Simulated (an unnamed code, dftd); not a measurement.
System: HO, charge 0, doublet. HO (SMILES [OH], doublet).
B3LYP-D3(BJ)/def2-TZVP minimum from the unnamed code:
```
O
H 1 0.9767
```
Charge 0, spin multiplicity 2.

Wanted: enthalpy of formation at 298 K (by atomisation, with harmonic B3LYP-D3(BJ) thermal terms and the atoms' measured values of the G2/97 table; no spin-orbit terms), in kcal/mol. Radicals and triplets start from unrestricted determinants; spin-orbit coupling is neglected. Correlated methods leave the cores frozen. Rows without X2C or -DK are non-relativistic. CBS(X,Y): correlation extrapolated as X^-3, Hartree-Fock from the larger set (Q,5: extrapolated as (X+1)exp(-9√X)). A bracket is a step between two methods taken in the basis named. Functionals run without relativity, which enters their misses. '+ core + X2C': CCSD(T) terms for core correlation (cc-pwCVTZ) and scalar relativity (cc-pVTZ-DK). Full CI freezes restricted core orbitals, also for open shells; the composite that ends in it estimates full CI at the basis-set limit. For partners of very few electrons the exact lower level stands in for a higher one.

Compared with CCSD(T)/CBS(cc-pVQZ,cc-pV5Z) + [CCSDT(Q) - CCSD(T)]/cc-pV5Z + [FCI - CCSDT(Q)]/cc-pVDZ + core + X2C (unnamed code): 8.7 kcal/mol.

Costs are rough ratios of core time, to one figure, on one kind of shared machine, summed over the single points of the molecules; atoms, geometries and frequencies are left out. The first row took roughly 1 core seconds; short runs hold start-up time.

```csv
level,program,cost relative to the first row,difference (kcal/mol)
B3LYP-D3(BJ)/def2-TZVPD,unnamed code + dftd3,1,-0.4
wB97X-V/def2-TZVPD,unnamed code,2,0.7
CCSDT(Q)/cc-pVTZ,unnamed code,50,4.3
CCSDT(Q)/cc-pVQZ,unnamed code,300,1.7
"CCSD(T)/CBS(cc-pVQZ,cc-pV5Z) + [CCSDT(Q) - CCSD(T)]/cc-pVQZ + core + X2C",unnamed code,300,0.0
"CCSD(T)/CBS(cc-pVQZ,cc-pV5Z) + [CCSDT(Q) - CCSD(T)]/cc-pV5Z + [CCSDTQ - CCSDT(Q)]/cc-pVDZ + core + X2C",unnamed code,3000,0.0
"CCSD(T)/CBS(cc-pVQZ,cc-pV5Z) + [CCSDT(Q) - CCSD(T)]/cc-pV5Z + [CCSDTQ - CCSDT(Q)]/cc-pVTZ + core + X2C",unnamed code,4000,0.0
```

The dearest row costs roughly 4000 times the first. Costs within a factor of two don't rank. The table holds for this case alone.
